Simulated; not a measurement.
The input, for the program:

```yaml
crystal:
  periodic: [false, false, false]
  atoms:
    - {symbol: Mg, position_ang: [-0.063270, 0.000000, 0.000000]}
    - {symbol: H, position_ang: [0.762834, 0.000000, -1.593717]}
    - {symbol: H, position_ang: [0.762834, 0.000000, 1.593717]}
basis:
  gaussian: {orbitals: cc-pVQZ}
total_charge: 1
magnetization: {spin_polarized: true, initial_magnetization: 1}
hamiltonian: {xc: {name: PBE0}}
output: {orbitals: {seedname: orbitals}}
```

```sh
$ dft run in.yaml --threads 1 --pin off --events-out ev --progress --plain --max-ram 2393MiB
```

The program prints:

```
446 factors; their error is unknown
mean field evaluation 1: about -5463.0728 eV, gradient 6.2e0 eV
mean field evaluation 2: about -5463.4468 eV, gradient 2.2e0 eV
mean field evaluation 4: about -5463.4938 eV, gradient 1.9e-1 eV
mean field evaluation 8: about -5463.5263 eV, gradient 1.2e-3 eV
mean field -5463.52632454 eV, -200.7808891157 hartree, gradient 2.0e-5 eV, S^2 0.797255; 0 other end points of the search recorded, 0 dependent functions left out
reference -5463.52635420 eV, -200.7808902055 hartree; 7, 6 occupied and 112, 113 virtual orbitals, 446 factors
Total energy: -5463.52635420 eV, -200.7808902055 hartree
```

Ran on 1 thread of Arm Neoverse V1, shared host: 1.9 s wall, 0.14 GiB peak host memory.
